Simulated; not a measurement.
The input, for the program:

```yaml
crystal:
  periodic: [false, false, false]
  atoms:
    - {symbol: F, position_ang: [0.000000, -1.419044, 0.000000]}
    - {symbol: Ge, position_ang: [0.000000, 0.185570, 1.205501]}
    - {symbol: Ge, position_ang: [0.000000, 0.185570, -1.205501]}
basis:
  gaussian: {orbitals: cc-pVDZ}
magnetization: {spin_polarized: false, initial_magnetization: 3}
correlation: {method: sc_nevpt2, electrons: outside_noble_gas, active_space: {window: {electrons: 5, orbitals: 5}, states: [{multiplicity: 4, irrep: T2g, weights: [1]}]}}
scf: {lower_state_search: off}
```

```sh
$ dft run in.yaml --threads 1 --pin off --events-out ev --progress --plain --max-ram 2393MiB
```

Problem. One thing in this input was set wrong on purpose, beside settings that are merely unusual. What is the gravest fault, and what does the program do?

Solution. Irrep not in the group. How the run ends: stopped by an error.
```
these checks for a lower state are left out or cut short: stability, starts, cluster_reference, orbital_swaps, neighbouring_geometries, increment
the irreps are read with x along [1.000, -0.000, 0.000], y along [0.000, 0.000, -1.000] and z along [0.000, 1.000, 0.000] of the geometry given
1343 factors; integrals over basis functions are off by at most 1.5e-7 eV
mean field evaluation 1: about -115647.1007 eV, gradient 2.7e1 eV
mean field evaluation 2: about -115647.1453 eV, gradient 2.7e1 eV
mean field evaluation 4: about -115648.7336 eV, gradient 1.4e0 eV
mean field evaluation 8: about -115648.7639 eV, gradient 1.6e-1 eV
mean field evaluation 16: about -115648.7645 eV, gradient 4.5e-3 eV
mean field -115648.76454153 eV, -4250.0137073531 hartree, gradient 6.9e-6 eV, S^2 3.750000; 0 other end points of the search recorded, 0 dependent functions left out
reference -115648.76454153 eV, -4250.0137073531 hartree; 38, 35 occupied and 30, 33 virtual orbitals, 1343 factors
Error: the irrep T2g is not accepted for these orbitals, which take A1, B1, B2, A2, or 1 to 4
```

A run of the calculation behind this (3 atoms in its input) lasted 4.2 s of wall time on one thread of Intel Xeon Platinum 8259CL. The host was shared, so the time is rough. The program was a development build.
